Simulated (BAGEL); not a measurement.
# HNO2 (nitrous acid) at HF/6-31G(d) (density fitting with qzvpp-jkfit, spherical functions)

What is the vertical singlet–triplet gap of HNO2 (nitrous acid) at HF/6-31G* (density fitting with qzvpp-jkfit, spherical functions)? 

The results are computed with BAGEL 1.2.2.

## 1. The structure to begin with

The species is HNO2 (4 atoms), meant as a singlet with charge 0. SMILES: `O=NO`. The coordinates come from a GFN2-xTB relaxation.

Bond lengths: O1–N2 1.181 Å, N2–O3 1.392 Å, O3–H4 0.968 Å. Angles: O1–N2–O3 113.7°, N2–O3–H4 106.9°.

## 2. A single-point energy at HF/6-31G(d) (density fitting with qzvpp-jkfit, spherical functions)

The input, input.json:

```json
{ "bagel" : [

{
  "title" : "molecule",
  "basis" : "6-31gs.json",
  "df_basis" : "qzvpp-jkfit",
  "angstrom" : true,
  "geometry" : [
    { "atom" : "O", "xyz" : [       0.424700,       0.045690,       1.471310 ] },
    { "atom" : "N", "xyz" : [       0.319310,      -0.411420,       0.387280 ] },
    { "atom" : "O", "xyz" : [      -0.357270,       0.415910,      -0.505360 ] },
    { "atom" : "H", "xyz" : [      -0.386730,      -0.050180,      -1.353230 ] }
  ]
},

{ "title" : "hf" },

{ "title" : "print", "file" : "orbitals.molden", "orbitals" : true }

]}
```

The basis set 6-31G* is read from a file made from the Basis Set Exchange's data (not shown).

Run with:

```
$ BAGEL_NUM_THREADS=1 BAGEL input.json > input.out
```

Output:

```text
* using 1 threads per process

  ===============================================================
  ===============================================================

  *** Geometry ***

  { "atom" : "O", "xyz" : [      0.802567,      0.086342,      2.780373 ] },
  { "atom" : "N", "xyz" : [      0.603408,     -0.777471,      0.731853 ] },
  { "atom" : "O", "xyz" : [     -0.675142,      0.785956,     -0.954992 ] },
  { "atom" : "H", "xyz" : [     -0.730814,     -0.094826,     -2.557234 ] },

  Number of auxiliary basis functions:      249

  Since a DF basis is specified, we compute 2- and 3-index integrals:
    o Being stored without compression. Storage requirement is 0.004 GB

  Number of basis functions:       44
  Number of electrons      :       24

    * METHOD: MOLECULE                             0.08

  *** RHF ***

  === Nuclear Repulsion ===
    69.8154170650

      * DIIS with orbital gradients will be used.

  === RHF iteration (6-31gs.json) ===
      0       -204.48571111          0.03192379           0.01
      1       -204.55708322          0.02474281           0.01
      2       -204.62633363          0.00298957           0.01
      3       -204.62886368          0.00155396           0.01
      4       -204.62954377          0.00064032           0.01
      5       -204.62975944          0.00031878           0.01
      6       -204.62981368          0.00012433           0.01
      7       -204.62982282          0.00005062           0.01
      8       -204.62982342          0.00002880           0.01
      9       -204.62982355          0.00001076           0.01
     10       -204.62982359          0.00000375           0.01
     11       -204.62982359          0.00000172           0.01
     12       -204.62982359          0.00000054           0.01
     13       -204.62982359          0.00000021           0.01
     14       -204.62982359          0.00000008           0.01
     15       -204.62982359          0.00000004           0.01
     16       -204.62982359          0.00000001           0.01
     17       -204.62982359          0.00000001           0.01
    * SCF iteration converged.

    * Permanent dipole moment:
           (    0.091820,     0.394844,     0.938398) a.u.

    * METHOD: HF                                   0.26

    * METHOD: PRINT                                0.01

  ===============================================================
```

Wall time 0.5 s (1 thread of Arm Neoverse N1, shared host); peak memory 0.082 GiB.

## 3. The triplet at the same level

The input, input.json:

```json
{ "bagel" : [

{
  "title" : "molecule",
  "basis" : "6-31gs.json",
  "df_basis" : "qzvpp-jkfit",
  "angstrom" : true,
  "geometry" : [
    { "atom" : "O", "xyz" : [    0.424700,    0.045690,    1.471310 ] },
    { "atom" : "N", "xyz" : [    0.319310,   -0.411420,    0.387280 ] },
    { "atom" : "O", "xyz" : [   -0.357270,    0.415910,   -0.505360 ] },
    { "atom" : "H", "xyz" : [   -0.386730,   -0.050180,   -1.353230 ] }
  ]
},
{
  "title" : "uhf",
  "nopen" : 2
},
{
  "title" : "print",
  "file" : "orbitals.molden",
  "orbitals" : true
}

]}
```

The basis set 6-31G* is read from a file made from the Basis Set Exchange's data (not shown).

Run with:

```
$ BAGEL_NUM_THREADS=1 BAGEL input.json > input.out
```

Output:

```text
* using 1 threads per process

  ===============================================================
  ===============================================================

  *** Geometry ***

  { "atom" : "O", "xyz" : [      0.802567,      0.086342,      2.780373 ] },
  { "atom" : "N", "xyz" : [      0.603408,     -0.777471,      0.731853 ] },
  { "atom" : "O", "xyz" : [     -0.675142,      0.785956,     -0.954992 ] },
  { "atom" : "H", "xyz" : [     -0.730814,     -0.094826,     -2.557234 ] },

  Number of auxiliary basis functions:      249

  Since a DF basis is specified, we compute 2- and 3-index integrals:
    o Being stored without compression. Storage requirement is 0.004 GB

  Number of basis functions:       44
  Number of electrons      :       24

    * METHOD: MOLECULE                             0.08

  *** Open-shell HF ***

  === Nuclear Repulsion ===
    69.8154170650

      * DIIS with orbital gradients will be used.

  === UHF iteration (6-31gs.json) ===
      0       -204.45016427          0.05002117           0.02
      1       -204.52569001          0.03536776           0.02
      2       -204.54838393          0.02668415           0.02
      3       -204.57311996          0.00260965           0.02
      4       -204.57505039          0.00186683           0.02
      5       -204.57643771          0.00162261           0.02
      6       -204.57768036          0.00133789           0.02
      7       -204.57950569          0.00076059           0.02
      8       -204.58001830          0.00032299           0.02
      9       -204.58005940          0.00018978           0.02
     10       -204.58007770          0.00012952           0.02
     11       -204.58007918          0.00005776           0.02
     12       -204.58008067          0.00002212           0.02
     13       -204.58008094          0.00000872           0.02
     14       -204.58008098          0.00000319           0.02
     15       -204.58008099          0.00000128           0.02
     16       -204.58008099          0.00000066           0.02
     17       -204.58008099          0.00000039           0.02
     18       -204.58008099          0.00000026           0.02
     19       -204.58008099          0.00000017           0.02
     20       -204.58008099          0.00000010           0.02
     21       -204.58008099          0.00000006           0.02
     22       -204.58008099          0.00000004           0.02
     23       -204.58008099          0.00000002           0.02
     24       -204.58008099          0.00000001           0.02
     25       -204.58008099          0.00000001           0.02
    * SCF iteration converged.

    * S^2 (UHF) is 2.0418

    * Permanent dipole moment:
           (    0.108745,     0.292354,     0.828819) a.u.

    * METHOD: UHF                                  0.60

    * METHOD: PRINT                                0.01

  ===============================================================
```

Wall time 0.84 s (1 thread of Arm Neoverse N1, shared host); peak memory 0.082 GiB.

## 4. Results

At HF/6-31G* (density fitting with qzvpp-jkfit, spherical functions):

| quantity | value |
| --- | --- |
| singlet: total energy | -204.62982 Eh |
| singlet: dipole moment | 2.60 D |
| singlet: HOMO energy | -12.27 eV |
| singlet: LUMO energy | 2.88 eV |
| singlet: HOMO–LUMO gap | 15.14 eV |
| triplet: total energy | -204.58008 Eh |
| triplet: dipole moment | 2.25 D |
| triplet: ⟨S²⟩ | 2.042 |
| vertical energy of the triplet above the singlet | 1.354 eV |

In words: At this shape the triplet lies 1.35 eV (131 kJ/mol) above the singlet.
